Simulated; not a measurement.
System: C₄H₁₂S₂Si (charge 0, singlet). 
Geometry from a B3LYP-D3(BJ)/def2-TZVP optimisation:
```
Si
C 1 1.8693
H 2 1.0907 1 111.35
H 2 1.0915 3 108.27 1 121.11
H 2 1.0920 3 107.99 4 117.32
C 1 1.8693 2 112.47 3 177.72
H 6 1.0907 1 111.35 2 177.72
H 6 1.0915 7 108.27 1 121.11
H 6 1.0920 7 107.99 8 117.32
S 1 2.1476 2 112.28 3 59.91
C 10 1.8309 1 100.81 2 -59.24
H 11 1.0878 10 107.00 1 -168.58
H 11 1.0880 12 109.15 10 120.03
H 11 1.0883 12 109.51 13 120.43
S 1 2.1476 2 104.71 3 -60.09
C 15 1.8309 1 100.81 2 178.45
H 16 1.0878 15 107.00 1 -168.58
H 16 1.0880 17 109.15 15 120.03
H 16 1.0883 17 109.51 18 120.43
```
Charge 0, spin multiplicity 1.


Wanted: enthalpy of formation at 298 K (from the atomisation energy, B3LYP-D3(BJ)/def2-TZVP harmonic zero-point and thermal terms from the program, and the atoms' enthalpies of formation in the G2/97 table, which holds older values for B and Si; no spin-orbit terms, and no core term in the frozen-core levels), in kcal/mol. Valence correlation only, unless marked. UHF or UKS for open shells. No spin-orbit coupling. Non-relativistic. The coupled-cluster limit lacks core correlation, which all-electron functionals hold. Basis-set limits of correlation are two-point, X^-3; Hartree-Fock from the larger set. [CCSD(T)-MP2]/basis is that difference in the basis named.

| level | program | enthalpy of formation at 298 K (kcal/mol) |
|---|---|---|
| PBE0/STO-3G | unnamed code | -435.0 |
| PBE0-D4/def2-TZVPD | unnamed code + dftd4 | -68.3 |
| r2SCAN0-D4/def2-TZVPD | unnamed code + dftd4 | -51.1 |
| CAM-B3LYP-D3(BJ)/def2-TZVPD | unnamed code + dftd3 | -60.7 |
| CAM-B3LYP-D4/def2-TZVPD | unnamed code + dftd4 | -60.6 |
| wB97X/def2-TZVPD | unnamed code | -59.4 |
| B2GP-PLYP-D4/def2-TZVPD | unnamed code + dftd4 | -36.5 |
| MP2/cc-pV(D+d)Z | unnamed code | 54.8 |
| RI-MP2/aug-cc-pV(T+d)Z | unnamed code | -44.5 |
| SCS-MP2/cc-pV(D+d)Z | unnamed code | 62.9 |
| CCSD/aug-cc-pV(D+d)Z | unnamed code | 67.6 |
| CCSD(T)/cc-pV(T+d)Z | unnamed code | -18.9 |
| CCSD(T)/cc-pwCVTZ | unnamed code | -20.4 |
| RI-MP2/CBS(cc-pV(T+d)Z,cc-pV(Q+d)Z)+[CCSD(T)-MP2]/cc-pV(T+d)Z | unnamed code | -63.1 |
| RI-MP2/CBS(aug-cc-pV(T+d)Z,aug-cc-pV(Q+d)Z)+[CCSD(T)-MP2]/aug-cc-pV(T+d)Z | unnamed code | -63.3 |
